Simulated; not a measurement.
A nudged elastic band was laid between two geometries of AlH3O + H4Si (10 atoms, charge 0, multiplicity 1).

Computed with RKS PBE0-D4/6-31G* in the program.

```
movable images  : 7
climbing image  : yes
spring          : 5.0 eV/Å²
optimiser       : quadratic models (default)
start path      : through a guess of the saddle point
force threshold : 0.03 eV/Å
iteration limit : 60
end points      : relaxed
```

Initial state:

```xyz
10
Properties=species:S:1:pos:R:3
Al 0.059 -0.163 0.387
O -0.253 -1.287 1.651
H -1.164 -1.460 1.906
H 1.571 -0.030 -0.071
H -1.165 0.479 -0.417
Si 0.122 2.979 1.046
H 1.030 3.828 1.859
H 0.569 2.918 -0.366
H -1.284 3.438 1.154
H 0.201 1.594 1.630
```

Final state:

```xyz
10
Properties=species:S:1:pos:R:3
Al 0.128 0.423 -0.007
O -0.148 -0.358 1.864
H -1.085 -0.374 2.110
H 1.570 -0.173 -0.358
H -1.194 -0.224 -0.643
Si 0.035 2.799 0.655
H 0.804 3.017 1.932
H 0.600 3.784 -0.319
H -1.348 3.284 0.979
H 0.323 0.119 2.566
```

Question: Which bonds break or form, and what moves?

Answer: Bonds broken: Si6–H10. Bonds formed: Al1–Si6, O2–H10. AlH3O + H4Si becomes AlH7OSi.

Question: Give the energies along the band, and the barrier.

Answer: It converged. The highest image is number 4 of 0 to 8, 127.9 kJ/mol above the first end and 92.2 kJ/mol above the last; the last end lies 35.7 kJ/mol above the first. A vibrational analysis at the climbing image gives one clearly imaginary mode, 1311i cm⁻¹: a first-order saddle point. The orbitals stay closed-shell, which can raise the energy where a bond breaks towards radicals; this wasn't checked here.

| image | path coordinate (Å) | energy (kJ/mol) | Si6–H10 (Å) | Al1–Si6 (Å) | O2–H10 (Å) |
| --- | --- | --- | --- | --- | --- |
| 0 | 0.00 | 0.0 | 1.51 | 3.21 | 2.92 |
| 1 | 0.62 | 0.4 | 1.50 | 3.23 | 2.80 |
| 2 | 1.23 | 6.2 | 1.50 | 3.17 | 2.47 |
| 3 | 1.85 | 35.2 | 1.53 | 2.95 | 1.97 |
| 4 | 2.46 | 127.9 | 1.88 | 2.66 | 1.27 |
| 5 | 3.07 | 72.4 | 2.41 | 2.51 | 0.99 |
| 6 | 3.67 | 41.6 | 2.92 | 2.47 | 0.97 |
| 7 | 4.28 | 36.1 | 3.30 | 2.47 | 0.97 |
| 8 | 4.89 | 35.7 | 3.30 | 2.47 | 0.97 |

Question: What is the geometry of the highest image?

Answer: 
```xyz
10
Properties=species:S:1:pos:R:3
Al 0.207 0.172 0.128
O -0.206 -0.363 1.868
H -1.121 -0.650 2.011
H 1.733 -0.016 -0.254
H -1.034 0.024 -0.858
Si 0.052 2.648 1.093
H 1.151 3.243 1.904
H 0.326 3.007 -0.340
H -1.231 3.322 1.451
H -0.191 0.908 1.777
```

Question: What are the harmonic wavenumbers there?

Answer: 1311i, 112, 210, 273, 346, 355, 427, 452, 543, 616, 684, 729, 776, 885, 921, 937, 1215, 1613, 1937, 1969, 2189, 2240, 2257, 3805 cm⁻¹.

The run took 9.7 min on 1 thread of Arm Neoverse V1, on a shared host, peak memory 0.13 GiB.
